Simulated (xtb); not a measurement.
xtb input:

```bash
xtb mol.xyz --gfn 2 --sp --chrg -1 --uhf 0
```
mol.xyz:
```
4

Si     0.08512521     0.08333339     0.08368655
H     -0.93940997    -0.90765273     0.67751647
H     -0.91388705     0.68123940    -0.93063229
H      0.66154409    -0.94025419    -0.91849584
```

What final total energy does it print?

-3.34293 Eh (GFN2-xTB).
